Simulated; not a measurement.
## HB–C–Si, triplet: the ladder up to UCCSDT(Q)

Geometry: that of the HB–C–Si, singlet, kept fixed. The singlet lies 3.3 eV lower here.

```xyz
4

B     0.0000   -0.2416    1.5456
Si    0.0000   -0.1636   -0.9140
C     0.0000    0.6849    0.5418
H     0.0000   -1.0115    2.4347
```

Basis cc-pVDZ. Correlated methods freeze the noble-gas cores, which leaves 12 electrons in 44 orbitals. Prefix R: restricted or restricted open-shell reference; prefix U: unrestricted. Active spaces: frontier = (10e, 10o) about the gap.

Full CI isn't at hand for all of this; UCCSDT(Q) serves as the reference, and is uncertain by about the last step of the cluster series. The frozen core follows each run's orbitals, which can shift R against U totals by a few meV.

Unrestricted rows (U) aren't spin-pure: their determinants' ⟨S²⟩ exceeds S(S+1) by up to 0.17, so they mix in states of higher spin. HF rows are the lowest solutions found. Coupled cluster chose its determinant by trial CCSD, here up to 0.16 eV above the lowest Hartree–Fock solution of its kind, and MP2 stands on that determinant too.

- UHF ⟨S²⟩: 2.026
- ⟨S²⟩ of the determinant under UCCSD: 2.172
- T1 diagnostic (RCCSD): 0.0371
- largest doubles amplitude (RCCSD): 0.062
- T1 diagnostic (UCCSD): 0.0731

```csv
level,E − E(UCCSDT(Q)) (kJ/mol),share of correlation (%),wall time
RHF†,805.6,–,–
UHF†,788.3,–,3 s
RMP2,113.1,86.22,–
UMP2,160.5,80.45,–
RCCSD,52.9,93.55,–
UCCSD,50.7,93.82,–
RCCSD(T),7.8,99.05,22 s
UCCSD(T),10.3,98.74,19 s
BCCD(T),8.1,99.02,22 s
RCCSDT,5.2,99.37,–
UCCSDT,4.6,99.44,–
RCCSDT(Q),0.9,99.89,87 s
CASSCF (frontier space),521.5,36.46,–
NEVPT2 (frontier space),130.7,84.07,45 s
```

A dagger marks rows that describe another state than the reference (another or a broken symmetry, a higher spin or other natural occupations), so the difference isn't the method's error.

The correlation energy at UCCSDT(Q), counted from the determinant under the R cluster runs, is -8.507 eV. That run took 78 s on 1 thread of Arm Neoverse V2, shared host.

Run but not shown, since their state, orbitals or frozen core can't be matched to the reference's or they repeat it: CISD.

Times hold each run's SCF and search for its determinant on a shared host, so for small cases they say little of a method's own cost; they ran on 1 thread of Arm Neoverse V2.
